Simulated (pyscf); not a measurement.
Elementary routes open to PH₃ (SMILES P) + GeH₂ (SMILES [GeH2]) [singlet] in the gas phase (singlet surface):
A. H₂P–GeH₃ (SMILES [PH2][GeH3]) (H–P broken; Ge–P, Ge–H formed)
B. H₂P–GeH: (SMILES [PH2][GeH]) [singlet] + H₂ (SMILES [H][H]) (H–P, Ge–H broken; Ge–P, H–H formed)
C. HP=GeH₂ (SMILES [PH]=[GeH2]) + H₂ (SMILES [H][H]) (H–P, H–P broken; Ge–P, H–H formed)

Structures and frequencies: ωB97X-D3(BJ)/def2-SVP in PySCF.

**Question.** Rank the routes by free-energy barrier at 600 K, lowest first, for ωB97M-D3(BJ)/def2-TZVP energies (ideal gas, 1 atm, RRHO with modes under 100 cm⁻¹ raised to 100, one conformer, R ln 2 for chiral ones without a mode under 150 cm⁻¹).

**Answer.** B (122.5 kJ/mol), A (187.1 kJ/mol), C (206.6 kJ/mol)

Route B is the fastest of these, ahead of the next by 64.6 kJ/mol. The most stable products are those of A (ΔG = -85.1 kJ/mol), whose barrier is 64.6 kJ/mol higher: the kinetic and the thermodynamic product differ. At 1200 K B is still the fastest. A: On the reactant side the descent ends in an adduct with a Ge–P contact, 112.0 kJ/mol under the separated species and 189.6 kJ/mol under the saddle at ωB97X-D3(BJ)/def2-TZVP. B: On the reactant side the descent ends in a complex, 32.6 kJ/mol under the separated species and 61.4 kJ/mol under the saddle at ωB97X-D3(BJ)/def2-TZVP. C: On the reactant side the descent ends in an adduct with a Ge–P contact, 112.0 kJ/mol under the separated species and 226.2 kJ/mol under the saddle at ωB97X-D3(BJ)/def2-TZVP. Only these routes are compared; each barrier is that of the saddle found, and lower ones may exist. Elements up to Kr have no core potential and no relativistic terms here.
